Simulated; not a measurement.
Input file for the program: U-CCSD(T)/cc-pVTZ on CN, 2S+1 = 2, a point of a bond scan (R = 1.278 Å).

Input:
```yaml
crystal:
  periodic: [false, false, false]
  atoms:
    - {symbol: C, position_ang: [-0.00000000, -0.00000000, -0.62580404]}
    - {symbol: N, position_ang: [0.00000000, 0.00000000, 0.65262421]}
basis:
  gaussian:
    orbitals: cc-pVTZ
magnetization: {spin_polarized: true, initial_magnetization: 1}
correlation: {method: ccsd_t, electrons: outside_noble_gas}
scf: {omitted_lower_state_checks: [cluster_reference]}
```

It printed:

```
WARN dft: RAYON_NUM_THREADS=1 ignored (pool sized by the plan → 1); use --threads N
Functional definition: HF
these checks for a lower state are left out or cut short: cluster_reference
integrals: 0.04 GiB planned
360 factors; integrals over basis functions are off by at most 1.3e-3 eV
mean field: 0.08 GiB planned
mean field evaluation 1: about -2506.7983 eV, gradient 1.7e1 eV
mean field evaluation 2: about -2506.8012 eV, gradient 1.7e1 eV
mean field evaluation 4: about -2508.3097 eV, gradient 2.3e0 eV
mean field evaluation 8: about -2508.3920 eV, gradient 6.3e-1 eV
mean field evaluation 16: about -2509.3263 eV, gradient 7.4e-5 eV
mean field evaluation 32: about -2508.3997 eV, gradient 2.5e-1 eV
mean field evaluation 64: about -2508.5298 eV, gradient 1.1e0 eV
mean field evaluation 96: about -2509.1978 eV, gradient 2.9e-1 eV
mean field evaluation 128: about -2504.7665 eV, gradient 3.3e0 eV
mean field evaluation 160: about -2509.1986 eV, gradient 5.7e-3 eV
mean field -2509.32631578 eV, -92.2160412226 hartree, gradient 2.4e-6 eV, S^2 1.608284; 13 other end points of the search recorded, 0 dependent functions left out
2 core orbitals not correlated
reference -2509.32631578 eV, -92.2160412226 hartree; 5, 4 occupied and 53, 54 virtual orbitals, 360 factors
second order -6.77609407 eV of doubles, -0.00000000 eV of singles
coupled cluster: 0.14 GiB planned
cycle   1  -6.98609078 eV  change   -2.1e-1 eV  update   1.3e-1
cycle   2  -7.55071785 eV  change   -5.6e-1 eV  update   7.2e-2
cycle   3  -8.21020291 eV  change   -6.6e-1 eV  update   6.4e-2
cycle   4  -8.40131540 eV  change   -1.9e-1 eV  update   2.8e-2
cycle   5  -8.44520306 eV  change   -4.4e-2 eV  update   1.1e-2
cycle   6  -8.47377249 eV  change   -2.9e-2 eV  update   6.7e-3
cycle   7  -8.47299969 eV  change    7.7e-4 eV  update   3.5e-3
cycle   8  -8.47899559 eV  change   -6.0e-3 eV  update   1.3e-3
cycle   9  -8.47920488 eV  change   -2.1e-4 eV  update   7.4e-4
cycle  10  -8.47860766 eV  change    6.0e-4 eV  update   4.2e-4
cycle  11  -8.47898886 eV  change   -3.8e-4 eV  update   2.3e-4
cycle  12  -8.47886655 eV  change    1.2e-4 eV  update   1.0e-4
cycle  13  -8.47872687 eV  change    1.4e-4 eV  update   3.7e-5
cycle  14  -8.47865575 eV  change    7.1e-5 eV  update   1.3e-5
cycle  15  -8.47864425 eV  change    1.2e-5 eV  update   3.4e-6
cycle  16  -8.47864871 eV  change   -4.5e-6 eV  update   1.3e-6
coupled cluster: 0.14 GiB planned
perturbative correction -0.57902339 eV, -0.0212787171 hartree
Total energy: -2518.38398788 eV, -92.5489045327 hartree
Checks for a lower state left out: cluster_reference
```

The run converged. Its determinant has ⟨S²⟩ = 1.61, a mixture of spin states.

Cost: about 1.7 core-seconds (a rough figure).
